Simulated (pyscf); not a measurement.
## Routes from methoxy (H₃C–O•) + methanol (H₃C–OH)

Candidate steps break at most two bonds and form at most two. Each was searched with GFN2-xTB (tblite) first. PySCF, gas phase, ωB97X-D3(BJ)/def2-SVP geometries. Energies: ωB97M-D3(BJ)/def2-TZVP, eV, from the separated reactants, doublet surface; ΔG‡ with ideal gas, 1 atm, RRHO with modes under 100 cm⁻¹ raised to 100, one conformer, R ln 2 for chiral ones without a mode under 150 cm⁻¹.

```csv
products,type,ΔE‡,ΔE,ΔG‡ 298 K,ΔG‡ 900 K,ν‡ (cm⁻¹)
H₃C–O–CH₃ + OH•,substitution at C,2.10,+0.40,2.57,3.45,1379i
H₃C–O–OH + CH₃•,substitution at O,2.74,+2.22,3.11,3.85,929i
```

Row 2: On the reactant side the descent ends in a complex (not fully relaxed), 0.23 eV under the separated species and 3.02 eV under the saddle at ωB97X-D3(BJ)/def2-TZVP. 

Under all of these lies the exit to H₂C=O + H• + H₃C–OH (no saddle counted: cutting one bond, which may have a small barrier of its own, costs +1.20 eV at ωB97M-D3(BJ)/def2-TZVP). Plain bond fissions and some other candidates are not listed. Among the missing ones is hydrogen abstraction from methanol by methoxy (to H₃C–OH + •CH₂OH or, by exchange, H₃C–O•), which is expected to be far faster than both rows. Each barrier is that of the saddle found; lower ones may exist. Left out: orbital degeneracy and the spin-orbit lowering of OH. The orbital near-degeneracy of the XH₃O or XH₃S radical is left out.
